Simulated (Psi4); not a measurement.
# B3LYP/6-31G(d) (spherical functions) run of H2MgO2 (Mg(OH)2)

What is the energy change on altering one bond length of H2MgO2 (Mg(OH)2) at B3LYP/6-31G* (spherical functions)? 

The results are computed with Psi4 1.11.

### Step 1. The structure to begin with

H2MgO2 has 5 atoms, charge 0, and is taken as a singlet. SMILES: `[OH][Mg][OH]`. Geometry: a GFN1-xTB relaxation, a rough one for these elements and not checked as a minimum.

Bond lengths: Mg1–O2 1.720 Å, Mg1–O4 1.721 Å, O2–H3 0.954 Å, O4–H5 0.954 Å. Angles: O2–Mg1–O4 152.7°, Mg1–O2–H3 137.7°, Mg1–O4–H5 137.5°.

### Step 2. Energy and gradient at B3LYP/6-31G(d) (spherical functions)

The input, job.inp:

```
memory 1600 mb

molecule geom {
  Mg    -0.23995742    -0.11644492     0.00187083
  O      0.10206411     1.00078006     3.03584502
  H     -0.83943524     0.99271093     4.57355296
  O      0.78973544    -0.54541275    -3.05209666
  H      0.18759311    -1.33163331    -4.55917215
  units bohr
  symmetry c1
}

set {
  basis 6-31G*
  reference rks
  puream true
  e_convergence 1e-09
  d_convergence 1e-08
  scf_type pk
  dft_radial_points 99
  dft_spherical_points 590
}

result, w = gradient('b3lyp', return_wfn=True)
oeprop(w, 'DIPOLE', 'QUADRUPOLE', 'MULLIKEN_CHARGES', title='B3LYP')
```

Command:

```console
$ psi4 job.inp job.out -n 1
```

job.out:

```text
Psi4 1.11 release

  Memory set to   1.490 GiB by Python driver.

gradient() will perform analytic gradient computation.

   => Loading Basis Set <=

    Name: 6-31G*
    Role: ORBITAL
    Keyword: BASIS

         ---------------------------------------------------------
                                   SCF
                              RKS Reference
                        1 Threads,   1525 MiB Core
         ---------------------------------------------------------

  ==> Geometry <==

    Molecular point group: c1
    Full point group: C1

    Geometry (in Bohr), charge = 0, multiplicity = 1:

[... 91 lines left out ...]
    Weights Tolerance      =       1.00E-15
[... 52 lines left out ...]
   @RKS iter   3:  -351.76402345589025   -2.94502e+00   4.65710e-03 ADIIS/DIIS
[... 4 lines left out ...]
   @RKS iter   8:  -351.78283657336539   -3.56759e-07   2.12209e-06 DIIS
[... 29 lines left out ...]
    Final Occupation by Irrep:
[... 12 lines left out ...]
    DFT Exchange-Correlation Energy =     -27.9752309060897879
[... 18 lines left out ...]
 Dipole Y            :         -0.3758945           -0.2397343           -0.6156288
[... 123 lines left out ...]
 Dipole Z            :          0.0099361            0.0105820            0.0205181
[... 2 lines left out ...]
 L = 2.  Multiply by 1.3450342976 to convert [e a0^2] to [Debye ang]
 Quadrupole XX       :        -20.4749429            6.0778755          -14.3970673
 Quadrupole XY       :          3.8749941           -3.6018529            0.2731412
 Quadrupole XZ       :         21.4712078          -21.4928130           -0.0216052
[... 5 lines of this table left out ...]
 Traceless ZZ        :       -120.3298751          120.2134797           -0.1163954

 ------------------------------------------------------------------------------------
  Mulliken Charges: (a.u.)
   Center  Symbol    Alpha    Beta     Spin     Total
       1    MG     5.50752  5.50752  0.00000  0.98495
       2     O     4.44186  4.44186  0.00000 -0.88372
       3     H     0.30443  0.30443  0.00000  0.39114
       4     O     4.44174  4.44174  0.00000 -0.88348
       5     H     0.30444  0.30444  0.00000  0.39111

   Total alpha = 15.00000, Total beta = 15.00000, Total charge =  0.00000

    Psi4 run time: 0:00:04.57
```

Wall time 5.4 s (1 thread of Intel Xeon 6975P-C (Granite Rapids), shared host); peak memory 0.56 GiB.

### Step 3. The distorted shape: the energy at B3LYP/6-31G(d) (spherical functions)

The input, job.json:

```json
{
 "schema_name": "qcschema_input",
 "schema_version": 1,
 "molecule": {
  "schema_name": "qcschema_molecule",
  "schema_version": 2,
  "symbols": ["Mg", "O", "H", "O", "H"],
  "geometry": [0.88983613, -0.10676197, -1.84336925, 1.23185766, 1.01046302, 1.19060494, -0.83943524, 0.99271093, 4.57355296, 1.919529, -0.5357298, -4.89733675, 1.31738666, -1.32195035, -6.40441223],
  "molecular_charge": 0,
  "molecular_multiplicity": 1,
  "fix_symmetry": "c1",
  "fix_com": true,
  "fix_orientation": true
 },
 "driver": "energy",
 "model": {
  "method": "b3lyp",
  "basis": "6-31G*"
 },
 "keywords": {
  "reference": "rks",
  "puream": true,
  "e_convergence": 1e-09,
  "d_convergence": 1e-08,
  "scf_type": "pk",
  "dft_radial_points": 99,
  "dft_spherical_points": 590,
  "scf_properties": ["QUADRUPOLE", "LOWDIN_CHARGES", "DIPOLE"]
 }
}
```

Command:

```console
$ psi4 --qcschema job.json -n 1 --memory 1600MB
```

stdout:

```text
Psi4 1.11 release

  ==> Input QCSchema <==

[... 24 lines left out ...]
                   'keywords': {'d_convergence': 1e-08,
[... 9 lines left out ...]
                   'protocols': {'error_correction': {'default_policy': True, 'policies': None},
[... 165 lines left out ...]
                        Total Energy        Delta E     RMS |[F,P]|
[... 5 lines left out ...]
   @RKS iter   4:  -351.30846145130255   -1.59595e+00   1.52450e-02 DIIS/ADIIS
[... 4 lines left out ...]
   @RKS iter   9:  -351.58181118638777   -1.32013e-04   4.16102e-05 DIIS
[... 4 lines left out ...]
   @RKS iter  14:  -351.58181372223197   -2.30102e-10   2.66893e-08 DIIS
[... 34 lines left out ...]
  @RKS Final Energy:  -351.58181372223385
[... 7 lines left out ...]
    Empirical Dispersion Energy =           0.0000000000000000
[... 18 lines left out ...]
 Dipole Z            :         53.5492282          -53.6051448           -0.0559166
[... 2 lines left out ...]
 L = 2.  Multiply by 1.3450342976 to convert [e a0^2] to [Debye ang]
 Quadrupole XX       :        -70.8450413           53.5583782          -17.2866631
 Quadrupole XY       :          1.4747318           -1.9836624           -0.5089306
 Quadrupole XZ       :         96.8953493          -95.4312403            1.4641090
[... 5 lines of this table left out ...]
 Traceless ZZ        :       -180.2160266          181.6502163            1.4341897

 ------------------------------------------------------------------------------------
  Lowdin Charges: (a.u.)
   Center  Symbol    Alpha    Beta     Spin     Total
       1    MG     5.89632  5.89632  0.00000  0.20736
       2     O     4.12044  4.12044  0.00000 -0.24089
       3     H     0.42122  0.42122  0.00000  0.15756
       4     O     4.22398  4.22398  0.00000 -0.44796
       5     H     0.33804  0.33804  0.00000  0.32392

  Total alpha = 15.00000, Total beta = 15.00000, Total charge = -0.00000

	total time  =          5 seconds =       0.08 minutes

    Psi4 run time: 0:00:04.71
```

The result, in JSON:

```text
{
 "driver": "energy",
 "model": {
  "method": "b3lyp",
  "basis": "6-31G*"
 },
 "success": true,
 "return_result": -351.58181372223385,
 "properties": {
  "calcinfo_nbasis": 50,
  "calcinfo_nmo": 50,
  "calcinfo_nalpha": 15,
  "calcinfo_nbeta": 15,
  "calcinfo_natom": 5,
  "nuclear_repulsion_energy": 81.84508287743614,
  "return_energy": -351.58181372223385,
  "scf_one_electron_energy": -652.572201390503,
  "scf_two_electron_energy": 246.94156344887227,
  "scf_xc_energy": -27.79625865803922,
  "scf_dipole_moment": [-1.1685999731805836, -0.6154220836631534, -0.05591655357491021],
  "scf_total_energy": -351.58181372223385,
  "scf_iterations": 16
 }
}
```

Run time: 5.7 s. Hardware: 1 thread of Intel Xeon 6975P-C (Granite Rapids), shared host; peak memory 0.55 GiB.

### Step 4. Summary of results

At B3LYP/6-31G* (spherical functions):

```
                                                         quantity          value
                                        first shape: total energy  -351.78284 Eh
                                       first shape: dipole moment         3.46 D
                                         first shape: HOMO energy       -7.14 eV
                                         first shape: LUMO energy       -1.39 eV
                                       first shape: HOMO–LUMO gap        5.75 eV
                            first shape: largest force on an atom     1.629 eV/Å
                                    distorted shape: total energy  -351.58181 Eh
                                   distorted shape: dipole moment         3.36 D
                                     distorted shape: HOMO energy       -7.21 eV
                                     distorted shape: LUMO energy       -4.52 eV
                                   distorted shape: HOMO–LUMO gap        2.69 eV
energy change with the O2–H3 bond stretched from 0.954 to 2.099 Å       5.470 eV
```

In words: One bond (distorted shape) is far stretched, which a spin-restricted single reference describes badly; a broken-symmetry solution may lie lower. With the O2–H3 bond stretched from 0.954 to 2.099 Å the energy rises by 5.47 eV (126 kcal/mol). The first shape isn't relaxed at this level, so the change isn't measured from a minimum. A restricted reference can't describe the breaking bond well at this length. The largest force (first shape) is 1.63 eV/Å: the shape isn't a stationary point for this species at this level.
